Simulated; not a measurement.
Input for the program: U-CCSD(T)/cc-pVDZ on H2O (SMILES O), a point of a bond scan (R = 0.770 Å).

Input:
```yaml
crystal:
  periodic: [false, false, false]
  atoms:
    - {symbol: O, position_ang: [-0.00055017, 0.11688585, 0.00000000]}
    - {symbol: H, position_ang: [-0.61035518, -0.35353821, 0.00000000]}
    - {symbol: H, position_ang: [0.61365618, -0.34777693, 0.00000000]}
basis:
  gaussian:
    orbitals: cc-pVDZ
correlation: {method: ccsd_t, electrons: outside_noble_gas}
scf: {omitted_lower_state_checks: [cluster_reference]}
magnetization: {spin_polarized: true, initial_magnetization: 0}
```

Give the final energy of this run.

-76.1221 hartree (reference determinant -75.9215, T1 diagnostic 0.004).
